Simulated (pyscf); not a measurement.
This saddle point was located with ωB97X-D3(BJ)/def2-SVP in PySCF.

```
O
H 1 0.9695
O 1 1.7122 2 93.03
C 3 1.3885 1 104.18 2 -170.34
H 4 1.1053 3 105.32 1 -176.99
H 4 1.1059 5 108.01 3 120.36
H 4 1.1064 5 108.40 6 118.82
O 1 1.7367 2 92.16 3 -155.56
H 8 0.9712 1 94.03 2 -163.57
```
Charge 0, spin multiplicity 2.

Surface: doublet, charge 0. Lowest wavenumbers (cm⁻¹): 976i, 56, 141, 182, 239.

Task: What reaction is this the transition state of?

Result: H₃C–O• + HO–OH <-> H₃C–O–OH + OH•, a substitution at O read from left to right: O–O broken and O–O formed. At ωB97M-D3(BJ)/def2-TZVP it lies +1.10 eV from the left side (each side as separated species at their lowest minima found). On the reactant side the descent ends in a complex (not fully relaxed), 0.28 eV under the separated species and 1.39 eV under the saddle at ωB97X-D3(BJ)/def2-TZVP. On the product side the descent ends in a complex (not fully relaxed), 0.18 eV under the separated species and 0.98 eV under the saddle at ωB97X-D3(BJ)/def2-TZVP. H₃C–O• lies 0.30 eV over its isomer •H₂C–OH, and others may lie lower still (electronic energy, ωB97M-D3(BJ)). H₃C–O–OH lies 2.76 eV over its isomer HO–CH₂–OH, and others may lie lower still (electronic energy, ωB97M-D3(BJ)). One saddle was located; it need not be the lowest between these sides. The angle at the attacked O is 155°. An unrestricted DFT solution here is markedly spin-contaminated. Left out: the spin-orbit lowering of OH.
